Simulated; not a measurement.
# N2: levels of theory

The task, for N2: compare levels of theory; the runs are relaxing the atoms, batch in weak fields and harmonic vibrations.

Program: an electronic-structure code. Level of theory: DFT r2SCAN, Gaussian basis cc-pV(T+d)Z, and further levels as typed in the inputs. These are calculated values, not measurements.

## Step 1: The starting structure

Bond lengths: N1–N2 1.100 Å.

Structure file:

```xyz
2

N     0.0000    0.0000    0.0000
N     0.0000    0.0000    1.1000
```

## Step 2: Relaxing the atoms: N2

input.yaml

```yaml
relax:
  f_tol: 0.001
  max_steps: 200
crystal:
  periodic: [false, false, false]
  atoms:
    - { symbol: "N", position_ang: [0.0, 0.0, 0.0] }
    - { symbol: "N", position_ang: [0.0, 0.0, 1.1] }
basis:
  gaussian: { orbitals: "cc-pV(T+d)Z.json" }
hamiltonian:
  xc: r2scan
```

Launch:

```sh
> dft run input.yaml --threads 1 --pin off --max-ram 3072MiB --backend cpu --events-out ev --progress --plain --runs-dir out
```

Standard output, cut to the lines that bear on the results:

```text
Warning: RAYON_NUM_THREADS=1 ignored (pool sized by the plan → 1); use --threads N
[...]
Functional definition: r2SCAN
[...]
350 factors; their error is unknown
[...]
mean field -2979.86168545 eV, -109.5078971175 hartree, gradient 3.3e-5 eV, S^2 0.000000; 0 other end points of the search recorded, 0 dependent functions left out
[...]
reference -2979.86168860 eV, -109.5078972333 hartree; 7, 7 occupied and 53, 53 virtual orbitals, 350 factors
relax step   1: F+E_penalty+E_count = -2979.86168545 eV  Δ(F+E_penalty+E_count) = +0.000e0 eV  max|allowed force component| = 8.910e-1 eV/Å  Δτ_max = 0.0000 Å  (21 SCF iters, accepted)
[...]
relax step   3: F+E_penalty+E_count = -2979.86437471 eV  Δ(F+E_penalty+E_count) = -5.007e-5 eV  max|allowed force component| = 1.744e-3 eV/Å  Δτ_max = 0.0004 Å  (19 SCF iters, accepted)
[...]
relax step   4: F+E_penalty+E_count = -2979.86437472 eV  Δ(F+E_penalty+E_count) = -1.003e-8 eV  max|allowed force component| = 4.927e-6 eV/Å  Δτ_max = 0.0000 Å  (16 SCF iters, accepted)
350 factors; their error is unknown
[...]
mean field -2979.86437472 eV, -109.5079959465 hartree, gradient 3.5e-6 eV, S^2 0.000000; 1 other end points of the search recorded, 0 dependent functions left out
[...]
reference -2979.86437787 eV, -109.5079960622 hartree; 7, 7 occupied and 53, 53 virtual orbitals, 350 factors
Total energy: -2979.86437787 eV, -109.5079960622 hartree
Atom 0 at    -0.000000    -0.000000     0.002997 Å, force     0.000000    -0.000000     0.000005 eV/Å
Atom 1 at     0.000000     0.000000     1.097003 Å, force    -0.000000     0.000000    -0.000005 eV/Å
Dipole moment:    -0.000000     0.000000    -0.000000 e Å
```

Run time: 2.4 s. Hardware: 1 thread of Intel Xeon Platinum 8488C (Sapphire Rapids), shared host; peak memory 0.11 GiB.

The steps of the relaxation:

```
step  E - E(step 1) (eV)  largest force component (eV/Å)
   1              0.0000                          0.8910
   2             -0.0026                          0.1236
   3             -0.0027                          0.0017
   4             -0.0027                          0.0000
```

Step 1 is the start.

Before: Bond lengths: N1–N2 1.100 Å.

After: Bond lengths: N1–N2 1.094 Å.

## Step 3: Batch in weak fields

It takes final geometries of earlier steps.

input.yaml

```yaml
hamiltonian:
  xc: r2scan
batch:
  members: [f0p.yaml, f0m.yaml, f1p.yaml, f1m.yaml, f2p.yaml, f2m.yaml]
output:
  forces: true
scf:
  lower_state_search: "off"
# f0m.yaml, one of 6 members:
crystal:
  periodic: [false, false, false]
  atoms:
    - { symbol: "N", position_ang: [0.0, 0.0, 0.00299668] }
    - { symbol: "N", position_ang: [0.0, 0.0, 1.09700332] }
basis:
  gaussian:
    orbitals: "cc-pV(T+d)Z.json"
    point_charges:
      - { charge: 2.500062, position_ang: [60.0, 0.0, 0.55] }
      - { charge: -2.500062, position_ang: [-60.0, 0.0, 0.55] }
```

Standard output, cut to the lines that bear on the results:

```text
Warning: RAYON_NUM_THREADS=1 ignored (pool sized by the plan → 1); use --threads N
[...]
[... 1 set-up line as earlier in the session ...]
[...]
Member 0: Total energy: -2979.86439326 eV, -109.5079966279 hartree
Member 0: Atom 0 at     0.000000     0.000000     0.002997 Å, force     0.000001    -0.000000    -0.000000 eV/Å
Member 0: Atom 1 at     0.000000     0.000000     1.097003 Å, force     0.000001     0.000000     0.000000 eV/Å
Member 0: Dipole moment:     0.001539     0.000000    -0.000000 e Å
Member 0: Checks for a lower state left out: stability, starts, cluster_reference, orbital_swaps, neighbouring_geometries, increment
Member 1: Total energy: -2979.86439326 eV, -109.5079966279 hartree
Member 1: Atom 0 at     0.000000     0.000000     0.002997 Å, force    -0.000001    -0.000000    -0.000000 eV/Å
Member 1: Atom 1 at     0.000000     0.000000     1.097003 Å, force    -0.000001     0.000000     0.000000 eV/Å
[...]
Member 3: Checks for a lower state left out: stability, starts, cluster_reference, orbital_swaps, neighbouring_geometries, increment
Member 4: Total energy: -2979.86440698 eV, -109.5079971318 hartree
Member 4: Atom 0 at     0.000000     0.000000     0.002997 Å, force     0.000000    -0.000000    -0.000040 eV/Å
Member 4: Atom 1 at     0.000000     0.000000     1.097003 Å, force    -0.000000     0.000000     0.000034 eV/Å
Member 4: Dipole moment:     0.000000     0.000000     0.002910 e Å
Member 4: Checks for a lower state left out: stability, starts, cluster_reference, orbital_swaps, neighbouring_geometries, increment
Member 5: Total energy: -2979.86440698 eV, -109.5079971318 hartree
Member 5: Atom 0 at     0.000000     0.000000     0.002997 Å, force     0.000000    -0.000000    -0.000034 eV/Å
Member 5: Atom 1 at     0.000000     0.000000     1.097003 Å, force    -0.000000     0.000000     0.000040 eV/Å
Member 5: Dipole moment:     0.000000     0.000000    -0.002910 e Å
Member 5: Checks for a lower state left out: stability, starts, cluster_reference, orbital_swaps, neighbouring_geometries, increment
```

Wall time 2.2 s (1 thread of Intel Xeon Platinum 8488C (Sapphire Rapids), shared host); peak memory 0.094 GiB.

## Step 4: Harmonic vibrations

It takes the final geometry of step 3.

input.yaml

```yaml
crystal:
  periodic: [false, false, false]
  atoms:
    - { symbol: "N", position_ang: [0.0, 0.0, 0.00299668] }
    - { symbol: "N", position_ang: [0.0, 0.0, 1.09700332] }
basis:
  gaussian: { orbitals: "cc-pV(T+d)Z.json" }
hamiltonian:
  xc: r2scan
phonons: {}
```

Launch:

```sh
> dft run input.yaml --threads 1 --pin off --max-ram 3072MiB --backend cpu --events-out ev --progress --plain --runs-dir out
```

Standard output, cut to the lines that bear on the results:

```text
Warning: RAYON_NUM_THREADS=1 ignored (pool sized by the plan → 1); use --threads N
[...]
[... 1 set-up line as earlier in the session ...]
[...]
350 factors; their error is unknown
[...]
mean field -2979.86437472 eV, -109.5079959465 hartree, gradient 2.2e-6 eV, S^2 0.000000; 0 other end points of the search recorded, 0 dependent functions left out
[...]
reference -2979.86437787 eV, -109.5079960622 hartree; 7, 7 occupied and 53, 53 virtual orbitals, 350 factors
[...]
350 factors; their error is unknown
[...]
mean field -2979.86437472 eV, -109.5079959465 hartree, gradient 2.1e-6 eV, S^2 0.000000; 0 other end points of the search recorded, 0 dependent functions left out
[...]
reference -2979.86437787 eV, -109.5079960622 hartree; 7, 7 occupied and 53, 53 virtual orbitals, 350 factors
[...]
350 factors; their error is unknown
[...]
reference -2979.86437787 eV, -109.5079960622 hartree; 7, 7 occupied and 53, 53 virtual orbitals, 350 factors
[...]
350 factors; their error is unknown
mean field -2979.86389740 eV, -109.5079784053 hartree, gradient 2.2e-6 eV, S^2 0.000000; 0 other end points of the search recorded, 0 dependent functions left out
[...]
reference -2979.86390055 eV, -109.5079785209 hartree; 7, 7 occupied and 53, 53 virtual orbitals, 350 factors
[...]
350 factors; their error is unknown
mean field -2979.86390287 eV, -109.5079786063 hartree, gradient 2.0e-6 eV, S^2 0.000000; 0 other end points of the search recorded, 0 dependent functions left out
[...]
reference -2979.86390603 eV, -109.5079787221 hartree; 7, 7 occupied and 53, 53 virtual orbitals, 350 factors
Total energy: -2979.86437787 eV, -109.5079960622 hartree
Atom 0 at     0.000000     0.000000     0.002997 Å, force     0.000000    -0.000000     0.000003 eV/Å
Atom 1 at     0.000000     0.000000     1.097003 Å, force    -0.000000     0.000000    -0.000003 eV/Å
Dipole moment:     0.000000     0.000000    -0.000000 e Å
Vibrations: 2428.58 cm⁻¹, zero-point energy 0.150553 eV
```

Run time: 2.4 s. Hardware: 1 thread of Intel Xeon Platinum 8488C (Sapphire Rapids), shared host; peak memory 0.11 GiB.

Harmonic frequencies from the force constants, with rigid motions projected out (i: imaginary):

```csv
mode,cm⁻¹,IR (km/mol)
1,2429,0.0
```

## Step 5: Relaxing the atoms: B3LYP, Gaussian basis cc-pV(T+d)Z

input.yaml

```yaml
relax:
  f_tol: 0.001
  max_steps: 200
crystal:
  periodic: [false, false, false]
  atoms:
    - { symbol: "N", position_ang: [0.0, 0.0, 0.0] }
    - { symbol: "N", position_ang: [0.0, 0.0, 1.1] }
basis:
  gaussian: { orbitals: "cc-pV(T+d)Z.json" }
hamiltonian:
  xc: { name: B3LYP }
```

Launch:

```sh
> dft run input.yaml --threads 1 --pin off --max-ram 3072MiB --backend cpu --events-out ev --progress --plain --runs-dir out
```

Standard output, cut to the lines that bear on the results:

```text
Warning: RAYON_NUM_THREADS=1 ignored (pool sized by the plan → 1); use --threads N
[...]
Functional definition: B3LYP
[...]
350 factors; their error is unknown
[...]
mean field -2981.50304558 eV, -109.5682159897 hartree, gradient 9.5e-6 eV, S^2 0.000000; 0 other end points of the search recorded, 0 dependent functions left out
[...]
reference -2981.50313959 eV, -109.5682194446 hartree; 7, 7 occupied and 53, 53 virtual orbitals, 350 factors
relax step   1: F+E_penalty+E_count = -2981.50304558 eV  Δ(F+E_penalty+E_count) = +0.000e0 eV  max|allowed force component| = 1.293e0 eV/Å  Δτ_max = 0.0000 Å  (21 SCF iters, accepted)
[...]
relax step   4: F+E_penalty+E_count = -2981.50867774 eV  Δ(F+E_penalty+E_count) = -2.829e-8 eV  max|allowed force component| = 2.514e-3 eV/Å  Δτ_max = 0.0000 Å  (15 SCF iters, accepted)
[...]
relax step   5: F+E_penalty+E_count = -2981.50867776 eV  Δ(F+E_penalty+E_count) = -2.046e-8 eV  max|allowed force component| = 3.068e-8 eV/Å  Δτ_max = 0.0000 Å  (15 SCF iters, accepted)
350 factors; their error is unknown
mean field -2981.50867776 eV, -109.5684229684 hartree, gradient 6.4e-6 eV, S^2 0.000000; 1 other end points of the search recorded, 0 dependent functions left out
[...]
reference -2981.50877175 eV, -109.5684264226 hartree; 7, 7 occupied and 53, 53 virtual orbitals, 350 factors
Total energy: -2981.50877175 eV, -109.5684264226 hartree
Atom 0 at    -0.000000    -0.000000     0.004313 Å, force     0.000000    -0.000000     0.000000 eV/Å
Atom 1 at     0.000000     0.000000     1.095687 Å, force    -0.000000     0.000000    -0.000000 eV/Å
Dipole moment:    -0.000000     0.000000     0.000000 e Å
```

Wall time 1.7 s (1 thread of Intel Xeon Platinum 8488C (Sapphire Rapids), shared host); peak memory 0.11 GiB.

The steps of the relaxation:

```
step  E - E(step 1) (eV)  largest force component (eV/Å)
   1              0.0000                          1.2927
   2             -0.0055                          0.1935
   3             -0.0056                          0.0039
   4             -0.0056                          0.0025
   5             -0.0056                          0.0000
```

Step 1 is the start.

Before: Bond lengths: N1–N2 1.100 Å.

After: Bond lengths: N1–N2 1.091 Å.

## Step 6: Batch in weak fields

It takes final geometries of earlier steps.

input.yaml

```yaml
hamiltonian:
  xc: { name: B3LYP }
batch:
  members: [f0p.yaml, f0m.yaml, f1p.yaml, f1m.yaml, f2p.yaml, f2m.yaml]
output:
  forces: true
scf:
  lower_state_search: "off"
# f0m.yaml, one of 6 members:
crystal:
  periodic: [false, false, false]
  atoms:
    - { symbol: "N", position_ang: [0.0, 0.0, 0.00431254] }
    - { symbol: "N", position_ang: [0.0, 0.0, 1.09568746] }
basis:
  gaussian:
    orbitals: "cc-pV(T+d)Z.json"
    point_charges:
      - { charge: 2.500062, position_ang: [60.0, 0.0, 0.55] }
      - { charge: -2.500062, position_ang: [-60.0, 0.0, 0.55] }
```

Standard output, cut to the lines that bear on the results:

```text
Warning: RAYON_NUM_THREADS=1 ignored (pool sized by the plan → 1); use --threads N
[...]
[... 1 set-up line as earlier in the session ...]
[...]
Member 0: Total energy: -2981.50878711 eV, -109.5684269871 hartree
Member 0: Atom 0 at     0.000000     0.000000     0.004313 Å, force     0.000001    -0.000000    -0.000005 eV/Å
Member 0: Atom 1 at     0.000000     0.000000     1.095687 Å, force     0.000001     0.000000     0.000005 eV/Å
Member 0: Dipole moment:     0.001537     0.000000    -0.000000 e Å
Member 0: Checks for a lower state left out: stability, starts, cluster_reference, orbital_swaps, neighbouring_geometries, increment
Member 1: Total energy: -2981.50878711 eV, -109.5684269871 hartree
Member 1: Atom 0 at     0.000000     0.000000     0.004313 Å, force    -0.000001    -0.000000    -0.000005 eV/Å
Member 1: Atom 1 at     0.000000     0.000000     1.095687 Å, force    -0.000001     0.000000     0.000005 eV/Å
[...]
Member 3: Checks for a lower state left out: stability, starts, cluster_reference, orbital_swaps, neighbouring_geometries, increment
Member 4: Total energy: -2981.50880083 eV, -109.5684274912 hartree
Member 4: Atom 0 at     0.000000     0.000000     0.004313 Å, force     0.000000    -0.000000    -0.000045 eV/Å
Member 4: Atom 1 at     0.000000     0.000000     1.095687 Å, force    -0.000000     0.000000     0.000039 eV/Å
Member 4: Dipole moment:     0.000000     0.000000     0.002907 e Å
Member 4: Checks for a lower state left out: stability, starts, cluster_reference, orbital_swaps, neighbouring_geometries, increment
Member 5: Total energy: -2981.50880083 eV, -109.5684274912 hartree
Member 5: Atom 0 at     0.000000     0.000000     0.004313 Å, force     0.000000    -0.000000    -0.000039 eV/Å
Member 5: Atom 1 at     0.000000     0.000000     1.095687 Å, force    -0.000000     0.000000     0.000045 eV/Å
Member 5: Dipole moment:     0.000000     0.000000    -0.002907 e Å
Member 5: Checks for a lower state left out: stability, starts, cluster_reference, orbital_swaps, neighbouring_geometries, increment
```

It took 1.3 s on 1 thread of Intel Xeon Platinum 8488C (Sapphire Rapids), shared host; peak memory 0.096 GiB.

[end of part 1 of 2]
